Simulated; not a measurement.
in.yaml

```yaml
crystal:
  periodic: [false, false, false]
  atoms:
    - {symbol: Al, position_ang: [0.000000, 0.000000, -1.850500]}
    - {symbol: Al, position_ang: [0.000000, 0.000000, 1.850500]}
    - {symbol: H, position_ang: [0.000000, 0.000000, -3.425043]}
    - {symbol: H, position_ang: [0.000000, 0.000000, 3.425043]}
basis:
  gaussian: {orbitals: def2-mTZVP}
magnetization: {spin_polarized: false, initial_magnetization: 2}
correlation: {method: sc_nevpt2, electrons: outside_noble_gas, active_space: {window: {electrons: 4, orbitals: 4}, states: [{multiplicity: 3, irrep: 12, weights: [1]}]}}
scf: {lower_state_search: off}
```

```sh
$ dft run in.yaml --threads 1 --pin off --events-out ev --progress --plain --max-ram 2393MiB
```

(1) One thing in this input was set wrong on purpose, beside settings that are merely unusual. What is the gravest fault, and what does the program do?

## Answers

(1) Irrep not in the group. How the run ends: stopped by an error.
```
these checks for a lower state are left out or cut short: stability, starts, cluster_reference, orbital_swaps, neighbouring_geometries, increment
754 factors; integrals over basis functions are off by at most 2.0e-7 eV
mean field evaluation 1: about -13192.3328 eV, gradient 6.8e0 eV
mean field evaluation 2: about -13192.4676 eV, gradient 7.3e0 eV
mean field evaluation 4: about -13193.1209 eV, gradient 5.7e-1 eV
mean field evaluation 8: about -13193.1315 eV, gradient 8.7e-2 eV
mean field evaluation 16: about -13193.1315 eV, gradient 4.7e-5 eV
mean field -13193.13150977 eV, -484.8386403582 hartree, gradient 9.0e-7 eV, S^2 2.000000; 0 other end points of the search recorded, 0 dependent functions left out
reference -13193.13150977 eV, -484.8386403582 hartree; 15, 13 occupied and 35, 37 virtual orbitals, 754 factors
Error: the irrep 12 is not accepted for these orbitals, which take Ag, B3u, B2u, B1g, B1u, B2g, B3g, Au, or 1 to 8
```

Timing: the run behind this (4 atoms in its input) lasted 0.51 s of wall time on one thread of Arm Neoverse N1. The host was shared with other jobs. The program was a development build.
